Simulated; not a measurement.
C2H7N, triplet, at the geometry of the source list (a higher spin typed on purpose: for a closed-shell molecule this is an excited state); CASSCF(2,3)/6-31G.

Here is a job for the program.
Input:
```yaml
crystal:
  periodic: [false, false, false]
  atoms:
    - {symbol: C, position_ang: [1.19000000, 0.18870000, 0.12420000]}
    - {symbol: N, position_ang: [-0.01400000, 0.20040000, -0.68010000]}
    - {symbol: C, position_ang: [-1.20460000, -0.08540000, 0.09310000]}
    - {symbol: H, position_ang: [1.36570000, -0.76750000, 0.64300000]}
    - {symbol: H, position_ang: [1.11200000, 0.97370000, 0.87690000]}
    - {symbol: H, position_ang: [2.04620000, 0.40290000, -0.51330000]}
    - {symbol: H, position_ang: [0.07390000, -0.48250000, -1.42850000]}
    - {symbol: H, position_ang: [-1.17570000, -1.05990000, 0.60470000]}
    - {symbol: H, position_ang: [-2.07080000, -0.06300000, -0.56780000]}
    - {symbol: H, position_ang: [-1.32280000, 0.69250000, 0.84770000]}
basis:
  gaussian:
    orbitals: 6-31G
hamiltonian:
  xc: hf
correlation: {active_space: {window: {electrons: 2, orbitals: 3}}}
magnetization: {spin_polarized: false, initial_magnetization: 2}
```

Task: What does the program print? Leave out banner, timings and long lists.

Result: 
```
Functional definition: HF
610 factors; integrals over basis functions are off by at most 1.9e-4 eV
mean field evaluation 1: about -3642.2612 eV, gradient 1.8e1 eV
mean field evaluation 2: about -3642.2617 eV, gradient 1.8e1 eV
mean field evaluation 4: about -3644.3452 eV, gradient 2.2e0 eV
mean field evaluation 8: about -3644.4993 eV, gradient 1.3e-1 eV
mean field -3644.49893279 eV, -133.9328654501 hartree, gradient 2.9e-6 eV, S^2 2.000000; 0 other end points of the search recorded, 0 dependent functions left out
reference -3644.49893279 eV, -133.9328654501 hartree; 14, 12 occupied and 27, 29 virtual orbitals, 610 factors
state -3644.49893279 eV, -133.9328654501 hartree
Total energy: -3644.49893279 eV, -133.9328654501 hartree
```
